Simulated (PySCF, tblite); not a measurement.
# C4H6O: deprotonation, part 2 of 3

tblite 0.8.0 and PySCF 2.14.0. Atoms count from 0.

## (10) Harmonic vibrations (C₄H₅O−, [O-]C1=CCC1, multiplicity 1): PBE0-D3(BJ)/ma-def2-SVP

What the job is given:

```
{"job": {"xc": "PBE0", "basis": "ma-def2-SVP", "d3": "d3bj", "grid": 2, "kind": "hessian"}, "charge": -1, "multiplicity": 1}
O      2.360932    -0.288836    -0.355777
C      1.125222    -0.133477    -0.251322
C      0.114742     0.699651    -0.734769
C     -0.993979     0.009070     0.023245
C      0.097139    -0.940489     0.588594
H      0.112220     1.554254    -1.423086
H     -1.529495     0.591794     0.807087
H     -1.779241    -0.515058    -0.567866
H      0.248583    -0.888621     1.683825
H     -0.005341    -2.004697     0.302029
```

Log:

```text
coarse grid: 8536 points
cycle   1  E = -230.0138154771  dE =  6.640e-01  |g| = 8.059e-01  |ddm| = 5.019e+00
cycle   2  E = -227.8574647167  dE =  2.156e+00  |g| = 2.464e+00  |ddm| = 3.049e+02
cycle   3  E = -230.1116158053  dE = -2.254e+00  |g| = 4.689e-01  |ddm| = 3.050e+02
cycle   4  E = -230.1652970353  dE = -5.368e-02  |g| = 1.815e-01  |ddm| = 8.376e-01
cycle   5  E = -230.1739393068  dE = -8.642e-03  |g| = 4.968e-02  |ddm| = 4.222e-01
cycle   6  E = -230.1744838943  dE = -5.446e-04  |g| = 2.232e-02  |ddm| = 1.373e-01
cycle   7  E = -230.1746101801  dE = -1.263e-04  |g| = 1.520e-03  |ddm| = 4.001e-02
cycle   8  E = -230.1746107034  dE = -5.233e-07  |g| = 8.762e-04  |ddm| = 7.906e-03
final grid: 82904 points
cycle   9  E = -230.2154055723  dE = -6.413e-06  |g| = 9.106e-03  |ddm| = 9.577e-02
cycle  10  E = -230.2153509228  dE =  5.465e-05  |g| = 1.840e-02  |ddm| = 3.443e-02
cycle  11  E = -230.2154231618  dE = -7.224e-05  |g| = 1.531e-03  |ddm| = 2.322e-02
cycle  12  E = -230.2154237533  dE = -5.915e-07  |g| = 1.466e-04  |ddm| = 3.466e-03
cycle  13  E = -230.2154237572  dE = -3.890e-09  |g| = 7.274e-05  |ddm| = 1.525e-03
cycle  14  E = -230.2154237585  dE = -1.307e-09  |g| = 2.272e-05  |ddm| = 5.186e-04
cycle  15  E = -230.2154237586  dE = -1.467e-10  |g| = 2.232e-06  |ddm| = 3.683e-04
cycle  16  E = -230.2154237586  dE = -2.728e-12  |g| = 1.191e-06  |ddm| = 1.009e-04
converged SCF energy = -230.2154237586

mode    cm-1
  1     198.6
  2     456.3
  3     464.6
  4     643.2
  5     717.3
  6     835.0
  7     869.2
  8     946.5
  9    1008.2
 10    1008.7
 11    1060.9
 12    1148.0
 13    1151.1
 14    1165.7
 15    1245.6
 16    1343.0
 17    1425.0
 18    1480.1
 19    1735.8
 20    2919.6
 21    2924.4
 22    3009.9
 23    3066.4
 24    3152.3
ZPE 203.217  H(298)-E 217.568  G(298)-E 131.812 kJ/mol  S 287.63 J/(mol K)
```

It took 2.5 min on 1 thread of Intel Xeon 6975P-C, shared host; peak memory 1.6 GiB.

Zero-point energy 203.22 kJ/mol (xTB gave 199.55).

## (11) Single point (C4H5O−, [O-]C1=CCC1, multiplicity 1): wB97X-D3(BJ)/ma-def2-TZVP

Geometry: PBE0-D3(BJ)/ma-def2-SVP.

Settings changed since step 10:

```diff
@@ -1,2 +1,2 @@
-{"job": {"xc": "PBE0", "basis": "ma-def2-SVP", "d3": "d3bj", "grid": 2, "kind": "hessian"}, "charge": -1, "multiplicity": 1}
+{"job": {"kind": "sp", "xc": "wB97X", "basis": "ma-def2-TZVP", "d3": "d3bj", "grid": 2}, "charge": -1, "multiplicity": 1}
 O      2.360932    -0.288836    -0.355777
```

Log:

```text
coarse grid: 8536 points
cycle   1  E = -230.6619020208  dE =  8.805e-01  |g| = 8.429e-01  |ddm| = 2.597e+00
cycle   2  E = -230.5357737193  dE =  1.261e-01  |g| = 1.233e+00  |ddm| = 1.471e+01
cycle   3  E = -230.8168358031  dE = -2.811e-01  |g| = 1.064e-01  |ddm| = 1.320e+01
cycle   4  E = -230.8192272474  dE = -2.391e-03  |g| = 5.362e-02  |ddm| = 4.469e-01
cycle   5  E = -230.8199909041  dE = -7.637e-04  |g| = 6.951e-03  |ddm| = 2.248e-01
cycle   6  E = -230.8200336417  dE = -4.274e-05  |g| = 4.078e-03  |ddm| = 9.144e-02
cycle   7  E = -230.8200433851  dE = -9.743e-06  |g| = 1.517e-03  |ddm| = 3.180e-02
final grid: 82904 points
cycle   8  E = -230.8108185097  dE = -3.546e-05  |g| = 5.073e-03  |ddm| = 9.057e-02
cycle   9  E = -230.8108165159  dE =  1.994e-06  |g| = 6.453e-03  |ddm| = 1.297e-02
cycle  10  E = -230.8108237478  dE = -7.232e-06  |g| = 5.004e-04  |ddm| = 6.802e-03
cycle  11  E = -230.8108238747  dE = -1.269e-07  |g| = 3.214e-04  |ddm| = 2.671e-03
cycle  12  E = -230.8108239200  dE = -4.534e-08  |g| = 7.543e-05  |ddm| = 1.724e-03
cycle  13  E = -230.8108239305  dE = -1.053e-08  |g| = 3.926e-05  |ddm| = 1.119e-03
cycle  14  E = -230.8108239315  dE = -9.550e-10  |g| = 1.044e-05  |ddm| = 2.645e-04
converged SCF energy = -230.8108239315
```

Run time: 11 s. Hardware: 1 thread of Intel Xeon 6975P-C, shared host; peak memory 0.67 GiB.

## (12) Single point (C₄H₆O): wB97X-D3(BJ)/ma-def2-TZVP in cyclohexane

Geometry: PBE0-D3(BJ)/ma-def2-SVP.

What the job is given:

```
{"job": {"kind": "sp", "xc": "wB97X", "basis": "ma-def2-TZVP", "d3": "d3bj", "grid": 2, "solvent": "cyclohexane"}, "charge": 0, "multiplicity": 1}
O      2.327800    -0.188624    -0.252446
C      1.142199    -0.090972    -0.124145
C      0.113943     0.936687    -0.583981
C     -0.981677     0.077250     0.095144
C      0.082331    -0.949011     0.558329
H      0.280717     1.940330    -0.160951
H      0.052552     1.036200    -1.679554
H     -1.510225     0.582663     0.914699
H     -1.729324    -0.330503    -0.598603
H      0.231196    -1.043203     1.645990
H      0.002596    -1.964116     0.137459
```

Log:

```text
final grid: 88272 points
cycle   1  E = -231.4167683003  dE = -2.035e-04  |g| = 1.836e-02  |ddm| = 9.462e-02
cycle   2  E = -231.4167422753  dE =  2.603e-05  |g| = 2.373e-02  |ddm| = 2.851e-02
cycle   3  E = -231.4168353035  dE = -9.303e-05  |g| = 1.435e-03  |ddm| = 1.187e-02
cycle   4  E = -231.4168365295  dE = -1.226e-06  |g| = 5.258e-04  |ddm| = 5.482e-03
cycle   5  E = -231.4168366426  dE = -1.131e-07  |g| = 1.574e-04  |ddm| = 9.824e-04
cycle   6  E = -231.4168366532  dE = -1.058e-08  |g| = 3.312e-05  |ddm| = 4.222e-04
cycle   7  E = -231.4168366539  dE = -7.414e-10  |g| = 1.059e-05  |ddm| = 2.307e-04
converged SCF energy = -231.4168366539
```

It took 11 s on 1 thread of Intel Xeon 6975P-C, shared host; peak memory 0.8 GiB.

## (13) Single point (C4H5O−, [O-]C1=CCC1, multiplicity 1): wB97X-D3(BJ)/ma-def2-TZVP in cyclohexane

Geometry: PBE0-D3(BJ)/ma-def2-SVP.

What the job is given:

```
{"job": {"kind": "sp", "xc": "wB97X", "basis": "ma-def2-TZVP", "d3": "d3bj", "grid": 2, "solvent": "cyclohexane"}, "charge": -1, "multiplicity": 1}
O      2.360932    -0.288836    -0.355777
C      1.125222    -0.133477    -0.251322
C      0.114742     0.699651    -0.734769
C     -0.993979     0.009070     0.023245
C      0.097139    -0.940489     0.588594
H      0.112220     1.554254    -1.423086
H     -1.529495     0.591794     0.807087
H     -1.779241    -0.515058    -0.567866
H      0.248583    -0.888621     1.683825
H     -0.005341    -2.004697     0.302029
```

Log:

```text
final grid: 82904 points
cycle   1  E = -230.8585158021  dE = -6.640e-04  |g| = 2.160e-02  |ddm| = 6.908e-01
cycle   2  E = -230.8585523213  dE = -3.652e-05  |g| = 2.298e-02  |ddm| = 1.403e-01
cycle   3  E = -230.8586463710  dE = -9.405e-05  |g| = 3.549e-03  |ddm| = 3.784e-02
cycle   4  E = -230.8586509812  dE = -4.610e-06  |g| = 1.720e-03  |ddm| = 2.830e-02
cycle   5  E = -230.8586524875  dE = -1.506e-06  |g| = 2.899e-04  |ddm| = 1.649e-02
cycle   6  E = -230.8586525666  dE = -7.917e-08  |g| = 1.455e-04  |ddm| = 2.630e-03
cycle   7  E = -230.8586525782  dE = -1.153e-08  |g| = 4.862e-05  |ddm| = 1.345e-03
cycle   8  E = -230.8586525805  dE = -2.317e-09  |g| = 1.242e-05  |ddm| = 9.058e-04
converged SCF energy = -230.8586525805
```

It took 10 s on 1 thread of Intel Xeon 6975P-C, shared host; peak memory 0.78 GiB.

## (14) Relaxing the molecule with GFN2-xTB

This step treats C₄H₅O−, `O=C1C[CH-]C1`.

What the job is given:

```
{"job": {"kind": "relax", "xc": "GFN2-xTB", "basis": "xTB"}, "charge": -1, "multiplicity": 1}
O      2.344000    -0.194700    -0.257700
C      1.131500    -0.082300    -0.147200
C      0.131400     0.929100    -0.580800
C     -0.984200     0.091900     0.074500
C      0.079100    -0.952900     0.569700
H      0.269700     1.938600    -0.169700
H      0.053000     1.042000    -1.690600
H     -1.717900    -0.321500    -0.593600
H      0.240200    -1.050000     1.644800
H     -0.006800    -1.966800     0.142800
```

Log:

```text
step      E/eV     max force
  0    -414.94473    1.890
  1    -415.02917    0.878
  2    -415.04887    0.751
  3    -415.06616    0.389
  4    -415.08263    0.266
  5    -415.09075    0.294
  6    -415.10591    0.315
  7    -415.11544    0.331
  8    -415.12812    0.325
  9    -415.14231    0.456
 10    -415.16283    0.628
 11    -415.18110    0.541
 12    -415.20071    0.546
 13    -415.21900    0.498
 14    -415.23848    0.716
 15    -415.25667    1.024
 16    -415.28628    0.702
 17    -415.32752    0.667
 18    -415.37840    0.646
 19    -415.43365    0.859
 20    -415.50284    0.986
 21    -415.57260    1.819
 22    -415.62028    1.464
 23    -415.71198    1.421
 24    -415.75990    0.391
 25    -415.79656    0.489
 26    -415.81490    0.516
 27    -415.83709    0.490
 28    -415.85142    0.268
 29    -415.85740    0.145
 30    -415.85929    0.115
 31    -415.86021    0.076
 32    -415.86085    0.065
 33    -415.86131    0.061
 34    -415.86159    0.047
 35    -415.86177    0.035
 36    -415.86189    0.032
 37    -415.86199    0.034
 38    -415.86208    0.031
 39    -415.86214    0.021
 40    -415.86218    0.013
 41    -415.86219    0.009
```

Step by step: (not every step is listed)

```tsv
step	energy from step 0 (eV)	largest force (eV/Å)
0	0.0000	1.8900
1	-0.0844	0.8778
2	-0.1041	0.7509
3	-0.1214	0.3889
4	-0.1379	0.2663
5	-0.1460	0.2943
6	-0.1612	0.3151
7	-0.1707	0.3314
8	-0.1834	0.3247
10	-0.2181	0.6280
12	-0.2560	0.5456
14	-0.2937	0.7157
16	-0.3415	0.7016
18	-0.4337	0.6462
20	-0.5581	0.9857
22	-0.6755	1.4640
24	-0.8152	0.3914
26	-0.8702	0.5163
28	-0.9067	0.2681
30	-0.9146	0.1154
32	-0.9161	0.0647
34	-0.9169	0.0466
36	-0.9172	0.0318
37	-0.9173	0.0338
38	-0.9173	0.0308
39	-0.9174	0.0213
40	-0.9175	0.0127
41	-0.9175	0.0093
```

Close pairs (by a distance rule), those that changed most:

```tsv
bond	before (Å)	after (Å)	change (Å)
C1–C4	1.543	1.486	-0.057
O0–C1	1.223	1.253	+0.031
C3–C4	1.571	1.542	-0.029
C2–H6	1.118	1.095	-0.023
C3–H7	1.075	1.095	+0.020
C4–H9	1.103	1.095	-0.008
C4–H8	1.091	1.096	+0.005
C2–H5	1.099	1.096	-0.002
```

The next job starts from the end point, and lists it.

## (15) Infrared spectrum with GFN2-xTB

What the job is given:

```
{"job": {"kind": "ir", "xc": "GFN2-xTB", "basis": "xTB"}, "charge": -1, "multiplicity": 1}
O      1.800640    -0.681575    -1.078568
C      0.972674    -0.181799    -0.281535
C      0.130546     1.032525    -0.436875
C     -0.871978    -0.122514    -0.239621
C      0.096099    -0.854661     0.711920
H      0.115873     1.744616     0.396475
H      0.192818     1.562121    -1.393145
H     -1.100934    -0.676172    -1.156709
H      0.075180    -0.440512     1.726913
H      0.129181    -1.948684     0.743332
```

Log:

```text
mode    cm-1     km/mol
  1     293.3     42.09
  2     444.7      3.78
  3     470.1     23.15
  4     537.0    181.51
  5     704.6    175.12
  6     843.6      3.29
  7     864.3      2.03
  8     953.6      0.04
  9     982.9      6.28
 10    1025.0      6.59
 11    1044.7     11.98
 12    1096.9      1.48
 13    1139.4     14.13
 14    1165.0      0.12
 15    1179.9     42.27
 16    1256.5     16.94
 17    1482.6     34.77
 18    1490.3     40.68
 19    1644.3    648.69
 20    2838.9      1.91
 21    2850.7    434.53
 22    2864.8    215.80
 23    2901.7    380.86
 24    2915.4     22.46
ZPE 197.324  H(298)-E 211.546  G(298)-E 126.486 kJ/mol  S 285.29 J/(mol K)
```

Which atoms move in the most intense modes:

```tsv
cm⁻¹	km/mol	atoms
293	42.1	C3 43 %, O0 15 %
537	181.5	C1 54 %, C3 17 %
705	175.1	H7 18 %, C3 18 %, O0 11 %, C1 11 %
1180	42.3	C1 46 %, C2 17 %, C4 17 %
1644	648.7	C1 65 %, O0 25 %
2851	434.5	H5 46 %, H8 35 %
2865	215.8	H7 80 %
2902	380.9	H9 44 %, H6 40 %
```

## (16) Geometry optimisation at PBE0-D3(BJ)/ma-def2-SVP

This step treats C₄H₅O−, `O=C1C[CH-]C1`.

Settings changed since step 15:

```diff
@@ -1,2 +1,2 @@
-{"job": {"kind": "ir", "xc": "GFN2-xTB", "basis": "xTB"}, "charge": -1, "multiplicity": 1}
+{"job": {"xc": "PBE0", "basis": "ma-def2-SVP", "d3": "d3bj", "grid": 1, "kind": "geom"}, "charge": -1, "multiplicity": 1}
 O      1.800640    -0.681575    -1.078568
```

Log:

```text
step   0  E = -230.16739240  max force = 0.008374
step   1  E = -230.16836005  max force = 0.002011
step   2  E = -230.16840660  max force = 0.000518
step   3  E = -230.16840647  max force = 0.000962
step   4  E = -230.16841561  max force = 0.000465
step   5  E = -230.16842024  max force = 0.000144
optimisation converged
```

Wall time 23 s (1 thread of Intel Xeon 6975P-C, shared host).

The steps of the relaxation:

```tsv
step	energy from step 0 (eV)	largest force component (eV/Å)
0	0.0000	0.4306
1	-0.0263	0.1034
2	-0.0276	0.0266
3	-0.0276	0.0495
4	-0.0278	0.0239
5	-0.0280	0.0074
```

Distances of close pairs at the start and the end, largest changes first:

```tsv
bond	before (Å)	after (Å)	change (Å)
C2–H5	1.096	1.109	+0.013
C1–C2	1.486	1.499	+0.013
C1–C4	1.486	1.499	+0.013
C4–H8	1.096	1.109	+0.013
C2–H6	1.095	1.104	+0.009
C4–H9	1.095	1.104	+0.009
C3–C4	1.542	1.538	-0.004
C2–C3	1.542	1.538	-0.004
```

The final coordinates are the input of the step that follows.

```tsv
at the end point	value
point group (found at 0.08 Å tolerance)	Cs
rotational constants (GHz, main isotopes)	9.299, 5.932, 4.403
```

## (17) Harmonic vibrations (C₄H₅O−, O=C1C[CH-]C1, multiplicity 1): PBE0-D3(BJ)/ma-def2-SVP

What the job is given:

```
{"job": {"xc": "PBE0", "basis": "ma-def2-SVP", "d3": "d3bj", "grid": 2, "kind": "hessian"}, "charge": -1, "multiplicity": 1}
O      1.838620    -0.458663    -1.107149
C      0.988500    -0.067861    -0.278624
C     -0.012225     1.039212    -0.415977
C     -0.866590    -0.218952    -0.188729
C      0.198322    -0.878529     0.703432
H     -0.080840     1.796653     0.391309
H     -0.025660     1.529787    -1.404667
H     -1.043747    -0.779764    -1.116092
H      0.177556    -0.555784     1.764308
H      0.358795    -1.968551     0.636817
```

Log:

```text
coarse grid: 8536 points
cycle   1  E = -229.9765715222  dE =  7.158e-01  |g| = 7.956e-01  |ddm| = 3.830e+00
cycle   2  E = -229.2473202365  dE =  7.293e-01  |g| = 1.924e+00  |ddm| = 1.087e+02
cycle   3  E = -230.0973085926  dE = -8.500e-01  |g| = 3.265e-01  |ddm| = 1.080e+02
cycle   4  E = -230.1184546851  dE = -2.115e-02  |g| = 1.865e-01  |ddm| = 1.262e+00
cycle   5  E = -230.1274837729  dE = -9.029e-03  |g| = 3.540e-02  |ddm| = 8.189e-01
cycle   6  E = -230.1277577060  dE = -2.739e-04  |g| = 1.174e-02  |ddm| = 6.914e-02
cycle   7  E = -230.1277964091  dE = -3.870e-05  |g| = 2.612e-03  |ddm| = 6.681e-02
cycle   8  E = -230.1277977761  dE = -1.367e-06  |g| = 9.928e-04  |ddm| = 2.128e-02
final grid: 82904 points
cycle   9  E = -230.1684142421  dE = -6.278e-06  |g| = 1.053e-02  |ddm| = 8.472e-02
cycle  10  E = -230.1683215449  dE =  9.270e-05  |g| = 2.296e-02  |ddm| = 7.195e-02
cycle  11  E = -230.1684380727  dE = -1.165e-04  |g| = 1.711e-03  |ddm| = 4.385e-02
cycle  12  E = -230.1684388648  dE = -7.922e-07  |g| = 2.514e-04  |ddm| = 4.231e-03
cycle  13  E = -230.1684388744  dE = -9.520e-09  |g| = 1.393e-04  |ddm| = 7.253e-04
cycle  14  E = -230.1684388794  dE = -5.081e-09  |g| = 2.691e-05  |ddm| = 1.038e-03
cycle  15  E = -230.1684388796  dE = -1.755e-10  |g| = 7.700e-06  |ddm| = 2.764e-04
cycle  16  E = -230.1684388796  dE = -1.586e-11  |g| = 1.883e-06  |ddm| = 7.999e-05
converged SCF energy = -230.1684388796

mode    cm-1
  1     251.9
  2     405.2
  3     486.8
  4     542.6
  5     678.9
  6     840.4
  7     845.7
  8     935.4
  9     981.9
 10    1000.2
 11    1040.8
 12    1099.6
 13    1160.6
 14    1180.9
 15    1211.4
 16    1264.2
 17    1439.7
 18    1453.3
 19    1648.7
 20    2959.3
 21    2961.8
 22    3078.9
 23    3083.6
 24    3138.4
ZPE 201.512  H(298)-E 215.979  G(298)-E 130.406 kJ/mol  S 287.01 J/(mol K)
```

Run time: 2.5 min. Hardware: 1 thread of Intel Xeon 6975P-C, shared host; peak memory 1.6 GiB.

Zero-point energy 201.51 kJ/mol (xTB gave 197.32).

(Part 2 of 3 ends here.)
